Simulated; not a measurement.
Job for the program: R-wB97X-V/def2-TZVPPD on CH5N (SMILES CN). Files ending in .json are basis or fitting sets from the Basis Set Exchange.

Input:
```yaml
crystal:
  periodic: [false, false, false]
  atoms:
    - {symbol: C, position_ang: [-0.30995195, -0.92554851, 4.07278496]}
    - {symbol: N, position_ang: [0.08051129, 0.42391486, 3.66794476]}
    - {symbol: H, position_ang: [0.41379844, -1.64020135, 3.67821900]}
    - {symbol: H, position_ang: [-1.27671264, -1.16608155, 3.62803360]}
    - {symbol: H, position_ang: [-0.38553340, -1.08014144, 5.15668798]}
    - {symbol: H, position_ang: [0.98559162, 0.67085555, 4.04930837]}
    - {symbol: H, position_ang: [-0.58327029, 1.11107280, 4.00382584]}
basis:
  gaussian:
    orbitals: def2-TZVPPD.json
hamiltonian:
  xc: {name: wB97X-V}
scf: {lower_state_search: off}
```

The head of its log:

```
WARN dft: RAYON_NUM_THREADS=2 ignored (pool sized by the plan → 2); use --threads N
Functional definition: wB97X-V
these checks for a lower state are left out or cut short: stability, starts, cluster_reference, orbital_swaps, neighbouring_geometries, increment
integrals: 0.05 GiB planned
648 factors; their error is unknown
integrals: 0.09 GiB planned
216 factors; integrals over basis functions are off by at most 1.4e-5 eV
mean field: 0.68 GiB planned
mean field evaluation 1: about -2605.2145 eV, gradient 4.2e1 eV
mean field evaluation 2: about -2606.1024 eV, gradient 3.7e1 eV
```

What total energy does the run end on?

-95.8663 hartree.
